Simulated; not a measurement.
A run for the program: R-B3LYP/cc-pVTZ on BF3 (SMILES FB(F)F), a point of a bond scan (R = 1.316 Å).

Input:
```yaml
crystal:
  periodic: [false, false, false]
  atoms:
    - {symbol: F, position_ang: [1.18119343, -0.57672261, 0.05549553]}
    - {symbol: B, position_ang: [0.00000000, 0.00000000, -0.00000000]}
    - {symbol: F, position_ang: [-1.08952367, -0.73571051, -0.05074311]}
    - {symbol: F, position_ang: [-0.09166976, 1.31243313, -0.00475242]}
basis:
  gaussian:
    orbitals: cc-pVTZ
    pivot_positions_ang: [[1.18119343, -0.57672261, 0.05549553], [0.00000000, 0.00000000, -0.00000000], [-1.08952367, -0.73571051, -0.05074311], [-0.09166976, 1.31243313, -0.00475242]]
hamiltonian:
  xc: {name: B3LYP}
scf: {lower_state_search: off}
output: {orbitals: {seedname: ./end}}
```

The log:

```
WARN dft: RAYON_NUM_THREADS=2 ignored (pool sized by the plan → 2); use --threads N
Functional definition: B3LYP
these checks for a lower state are left out or cut short: stability, starts, cluster_reference, orbital_swaps, neighbouring_geometries, increment
integrals: 0.03 GiB planned
650 factors; their error is unknown
mean field: 0.33 GiB planned
mean field evaluation 1: about -8832.5519 eV, gradient 4.9e1 eV
mean field evaluation 2: about -8829.2536 eV, gradient 7.1e1 eV
mean field evaluation 4: about -8835.4403 eV, gradient 4.4e-1 eV
mean field evaluation 8: about -8835.4376 eV, gradient 2.1e-3 eV
mean field -8835.43764798 eV, -324.6963446885 hartree, gradient 4.3e-6 eV, S^2 0.000000; 0 other end points of the search recorded, 0 dependent functions left out
reference -8835.43782173 eV, -324.6963510738 hartree; 16, 16 occupied and 104, 104 virtual orbitals, 650 factors
Total energy: -8835.43782173 eV, -324.6963510738 hartree
Checks for a lower state left out: stability, starts, cluster_reference, orbital_swaps, neighbouring_geometries, increment
```

The run converged.

Cost: very roughly 0.6 core-seconds.
